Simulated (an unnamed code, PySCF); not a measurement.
Gas-phase reaction (SMILES): C[SiH3] [methylsilane] → [CH3] (CH3) + [SiH3] (SiH3); the C-Si bond at the site shown breaks (other sites are not compared here).

Structures are relaxed separately at B3LYP-D3(BJ)/def2-TZVP in the unnamed code. Cores are frozen in the correlated levels unless marked. UHF or UKS for open shells. Spin-orbit coupling is left out. No relativistic terms. CBS(X,Y): correlation extrapolated as X^-3; Hartree-Fock from the larger set. The bracket is a focal-point correction in the basis named. Thermal terms are rigid-rotor harmonic-oscillator values from B3LYP-D3(BJ) frequencies (PySCF) at 298.15 K and 1 atm. 1 Eh = 627.5095 kcal/mol. Electronic entropy comes from spin alone.

```tsv
species	E, RI-MP2/CBS(def2-TZVPPD,def2-QZVPPD)+[CCSD(T)-MP2]/def2-TZVPPD (unnamed code) (Eh)	E, B3LYP-D3(BJ)/def2-TZVPD (unnamed code + dftd3) (Eh)	H - E (Eh)	G - E (Eh)
C[SiH3]	-330.73694	-331.26788	0.06602	0.03705
[CH3] (CH3)	-39.78160	-39.86032	0.03371	0.01164
[SiH3] (SiH3)	-290.80665	-291.26527	0.02515	0.00052
```

Task: Work out ΔE and ΔH, ΔG, ΔS and the equilibrium constant at 298.15 K at the first level, then ΔH at the second.

Result: 
1. ΔE = [(-39.78160) + (-290.80665)] - [(-330.73694)] = 0.14869 Eh = 93.3 kcal/mol at RI-MP2/CBS(def2-TZVPPD,def2-QZVPPD)+[CCSD(T)-MP2]/def2-TZVPPD.
2. The terms H - E add up to -0.00716 Eh, so ΔH = (0.14869 + (-0.00716))×627.5095 = 88.8 kcal/mol.
3. The terms G - E add up to -0.02489 Eh, so ΔG = 77.7 kcal/mol, and ΔS = (-0.00716 - (-0.02489))×627509.5/298.15 = 37.3 cal/(mol K).
4. log10 K = -ΔG/(RT ln 10) = -57.0, with RT ln 10 = 1.3642 kcal/mol.
5. With ΔH and ΔS taken as constant, ΔG changes sign near ΔH/ΔS = 2380 K, a rough figure that leaves out heat capacities.
6. At B3LYP-D3(BJ)/def2-TZVPD the same steps give ΔE = 89.3 and ΔH = 84.8 kcal/mol, a shift of -4.0 from the first level.
7. Tabulated enthalpies of formation (C[SiH3] -7.0 kcal/mol, G2/97 table; [CH3] (CH3) 35.0 kcal/mol, ATcT 1.112; [SiH3] (SiH3) 47.9 kcal/mol, G2/97 table) give ΔH = 89.9, so the errors are -1.1 and -5.1 kcal/mol; the tables hold anharmonic motion, scalar relativity, spin-orbit effects, which both levels lack, and core correlation, which the frozen-core level lacks. G2/97 and CRC values are older and not checked against later work.
